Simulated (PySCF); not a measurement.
One of the candidates below gave these computed data.

All candidates are C4H7FO.

| technique | computed result |
| --- | --- |
| UV, first state | lowest singlet excitation: 4.43 eV (280 nm, f = 0.000) [TDDFT PBE0/def2-SVPD] |
| Dipole | 2.38 D [PBE0/def2-SVPD] |
| UV, strongest line | among the 6 lowest singlet transitions: S6 at 8.07 eV (154 nm, f = 0.048) [TDDFT PBE0/def2-SVPD] |
| 13C NMR | chemical shifts (computed TMS as zero) by class: 213.4 (1 C), 87.2 (1 C), 48.6 (1 C), 36.1 (1 C) ppm [GIAO PBE0/pcSseg-1] |
| NMR, other nuclei | isotropic shieldings of nuclei other than C and H, by class: -342 (1 O), 415 (1 F) ppm [GIAO PBE0/pcSseg-1] |
| 1H NMR | chemical shifts (computed TMS as zero) by class: 4.97 (2 H), 2.45 (2 H), 2.34 (3 H) ppm [GIAO PBE0/pcSseg-1] |
| Rotational structure | rotational constants A, B, C: 5.597, 2.493, 2.074 GHz [GFN2-xTB] |

Gas-phase values; electronic properties from PySCF, density fitting. Levels stand in brackets. Geometry: GFN2-xTB, one conformer, isolated molecule. NMR classes are plain means over equivalent atoms (diastereotopic ones count apart unless rotation or inversion swaps them), as if these changed places fast.

Question: Which candidate is it?
A. `CC(=O)[C@H](C)F`
B. `CC(=O)CCF`
C. `CC(C)C(=O)F`
D. `C=CCOCF`

Answer: B. It is `CC(=O)CCF`. Numbering: `[CH3:1][C:2](=[O:3])[CH2:4][CH2:5][F:6]`. Its formula, C4H7FO, gives 1 degree of unsaturation: 0 rings and 1 π bond in the structure found. 4 carbons fall into 4 classes; from least to most shielded: ketone carbonyl carbon [C2] (213.4 ppm), sp3 C–F carbon [C5] (87.2 ppm), sp3 carbon next to a carbonyl [C4] (48.6 ppm), methyl carbon next to a carbonyl [C1] (36.1 ppm). Hydrogen classes from least to most shielded: 2 H on an sp3 C–F carbon, C5 (4.97 ppm), 2 H on an sp3 carbon next to a carbonyl, C4 (2.45 ppm, a mean of values up to 1.1 ppm apart in this geometry), 3 H on a methyl carbon next to a carbonyl, C1 (2.34 ppm, a mean of values up to 0.7 ppm apart in this geometry). The other shieldings belong to: -342 ppm, ketone oxygen [O3]; 415 ppm, alkyl fluorine [F6]. S1 is mainly HOMO→LUMO (weight 0.98); the largest Löwdin shares of the orbital it empties are 0.60 on the ketone oxygen, 0.12 on the ketone carbonyl carbon, 0.11 on the sp3 carbon next to a carbonyl and 0.10 on the methyl carbon next to a carbonyl, of the orbital it fills 0.37 on the ketone carbonyl carbon, 0.32 on the ketone oxygen, 0.07 on the methyl carbon next to a carbonyl and 0.07 on the sp3 carbon next to a carbonyl. The optimised geometry has point group C1 and is an asymmetric top.

The others, at the same levels:
- `CC(C)C(=O)F` fails: it has 3 carbon classes against 4; its computed 13C shifts are 176.1 (1 C), 36.2 (1 C), 20.6 (2 C) ppm, 1H shifts are 2.59 (1 H), 1.31 (6 H) ppm and rotational constant A is 4.937 GHz (against 5.597 GHz).
- `C=CCOCF` fails: its computed 13C shifts are 144.9 (1 C), 122.2 (1 C), 107.5 (1 C), 76.7 (1 C) ppm, 1H shifts are 6.45 (1 H), 5.66 (2 H), 5.54 (1 H), 5.47 (1 H), 4.43 (2 H) ppm and lowest singlet excitation is 7.14 eV (174 nm, f = 0.113) (against 4.43 eV).
- `CC(=O)[C@H](C)F` fails: its computed 13C shifts are 218.1 (1 C), 97.6 (1 C), 28.8 (1 C), 21.4 (1 C) ppm, 1H shifts are 4.91 (1 H), 2.40 (3 H), 1.46 (3 H) ppm and rotational constant A is 4.757 GHz (against 5.597 GHz).

Each candidate is one conformer, not necessarily the lowest. Dipoles, sizes and rotational constants follow the conformer. The torsions of the flexible species, by atom-mapped SMILES:
- `[CH3:1][C:2](=[O:3])[CH2:4][CH2:5][F:6]`: C1–C2–C4–C5 -94°, C2–C4–C5–F6 70°
- `[CH3:1][CH:2]([CH3:3])[C:4](=[O:5])[F:6]`: C1–C2–C4–O5 12°
- `[CH2:1]=[CH:2][CH2:3][O:4][CH2:5][F:6]`: C1–C2–C3–O4 -137°, C2–C3–O4–C5 178°, C3–O4–C5–F6 68°
- `[CH3:1][C:2](=[O:3])[C@H:4]([CH3:5])[F:6]`: C1–C2–C4–C5 114°

Timing: 7 timed runs behind this (inputs of 13 atoms) needed 12 to 36 s of wall time each (median 15 s), on one thread of various Arm Neoverse and Intel Xeon processors (where recorded). For example: PBE0/pcSseg-1 NMR shielding (4 runs), 12 to 36 s each; TDDFT PBE0/def2-SVPD (2 runs), 14 to 22 s each. The times give a sense of scale, and aren't a controlled comparison. Some hosts were shared, so the times are rough.
